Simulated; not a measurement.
Born–Oppenheimer molecular dynamics of ClH$_{4}$NSi (7 atoms, charge 0, multiplicity 1). It starts at the highest image of a converged band. Of that band: Neighbouring images differ by up to 1.3 eV, so the band resolves the path poorly. A vibrational analysis at the climbing image gives one clearly imaginary mode, 1342i cm⁻¹: a first-order saddle point.

Level of theory: RKS PBE/def2-SVP.

```
ensemble                      : NVE (velocity Verlet)
time step                     : 0.5 fs
steps asked                   : 200
starting velocities drawn for : 100 K
seed                          : 9480
```

First frame:

```xyz
7
Properties=species:S:1:pos:R:3
Si 0.310 0.112 -0.272
N 0.928 -0.066 1.514
H 0.489 -0.583 2.297
H 1.500 0.711 1.867
H 1.719 -0.399 0.423
Cl -0.929 1.825 -0.433
H -0.659 -1.052 -0.232
```

Problem. What does the run give?

Solution. The run went to its last step.

- steps done: 200
- time covered: 100 fs
- mean temperature over the second half: 793 K
- spread of the potential energy over the second half: 11.7 meV per atom
- mean potential energy of the second half above the start: -64.1 meV per atom

The conserved energy stayed within 0.31 meV per atom of its start (net change -0.031 meV per atom), so the integration is sound. The kinetic energy rose, since the run started high on the potential surface and went downhill. It ends in pieces (ClHSi + H3N), so much of that is their flight and rotation, not heat. A run of 0.1 ps of so small a system gives no equilibrium averages. The orbitals stay closed-shell, which can raise the energy where a bond breaks towards radicals; this wasn't checked here.

Problem. What happens to the structure?

Solution. Between its relaxed ends the band would form N2–H5 and break Si1–H5. These pairs go: N2–H5 1.39 → 1.04 Å, Si1–H5 1.65 → 3.31 Å. In the last frame they stand as after the step (other bonds may differ from the relaxed reactants and products). Also parted: Si1–N2 1.90 → 2.71 Å. It ends as ClHSi + H3N. Pairs count as bonded within 1.25 times the sum of covalent radii (0.12 Å more for H–H). Another seed would give other details.

Problem. How do temperature and energy run in time?

Solution. 
```csv
time (fs),T (K),potential energy less start (eV),conserved less start (meV/atom)
0,100,0.000,0.00
5,78,0.014,0.02
10,347,-0.159,0.07
15,1269,-0.756,-0.12
20,1229,-0.729,0.07
25,1658,-1.007,-0.03
30,1221,-0.724,0.11
35,1321,-0.789,-0.02
40,991,-0.575,0.05
45,1228,-0.730,-0.09
50,1007,-0.586,-0.03
55,746,-0.418,-0.10
60,773,-0.436,-0.07
65,761,-0.428,-0.09
70,930,-0.537,-0.10
75,728,-0.407,-0.11
80,910,-0.524,-0.11
85,499,-0.257,0.09
90,808,-0.458,-0.09
95,661,-0.362,0.03
100,1079,-0.633,-0.03
```

The run took 5.1 min on 1 thread of Arm Neoverse V1, on a shared host, peak memory 0.11 GiB.
